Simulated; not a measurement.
Job for the program: U-CCSD(T)/cc-pV(T+d)Z on ClHO (SMILES OCl), a point of a bond scan (R = 1.361 Å). Files ending in .json are basis or fitting sets from the Basis Set Exchange.

Input:
```yaml
crystal:
  periodic: [false, false, false]
  atoms:
    - {symbol: O, position_ang: [-1.01727942, 0.43040476, 0.00000000]}
    - {symbol: Cl, position_ang: [0.25309752, -0.05856805, 0.00000000]}
    - {symbol: H, position_ang: [-1.56352451, -0.36944682, 0.00000000]}
basis:
  gaussian:
    orbitals: cc-pV_T+d_Z.json
correlation: {method: ccsd_t, electrons: outside_noble_gas}
scf: {omitted_lower_state_checks: [cluster_reference]}
magnetization: {spin_polarized: true, initial_magnetization: 0}
```

It printed:

```
WARN dft: RAYON_NUM_THREADS=1 ignored (pool sized by the plan → 1); use --threads N
Functional definition: HF
these checks for a lower state are left out or cut short: cluster_reference
integrals: 0.10 GiB planned
504 factors; integrals over basis functions are off by at most 7.7e-4 eV
mean field: 0.15 GiB planned
mean field evaluation 1: about -14552.5689 eV, gradient 1.7e1 eV
mean field evaluation 2: about -14552.5729 eV, gradient 1.7e1 eV
mean field evaluation 4: about -14553.6473 eV, gradient 1.9e0 eV
mean field evaluation 8: about -14553.6680 eV, gradient 1.9e-4 eV
mean field -14553.66802307 eV, -534.8374350174 hartree, gradient 2.8e-6 eV, S^2 0.000000; 0 other end points of the search recorded, 0 dependent functions left out
6 core orbitals not correlated
reference -14553.66802307 eV, -534.8374350174 hartree; 7, 7 occupied and 70, 70 virtual orbitals, 504 factors
second order -11.60397164 eV of doubles, -0.00000000 eV of singles
coupled cluster: 0.30 GiB planned
cycle   1  -11.86277460 eV  change   -2.6e-1 eV  update   5.8e-2
cycle   2  -12.11647722 eV  change   -2.5e-1 eV  update   1.6e-2
cycle   3  -12.15323316 eV  change   -3.7e-2 eV  update   6.6e-3
cycle   4  -12.15045169 eV  change    2.8e-3 eV  update   1.7e-3
cycle   5  -12.15048758 eV  change   -3.6e-5 eV  update   6.6e-4
cycle   6  -12.15041342 eV  change    7.4e-5 eV  update   2.4e-4
cycle   7  -12.15041908 eV  change   -5.7e-6 eV  update   9.3e-5
cycle   8  -12.15043151 eV  change   -1.2e-5 eV  update   3.3e-5
cycle   9  -12.15042786 eV  change    3.7e-6 eV  update   1.1e-5
perturbative correction -0.42018576 eV, -0.0154415419 hartree
Total energy: -14566.23863670 eV, -535.2993965474 hartree
Checks for a lower state left out: cluster_reference
```

Self-consistency was reached.

Cost: around 5 core-seconds (rough).
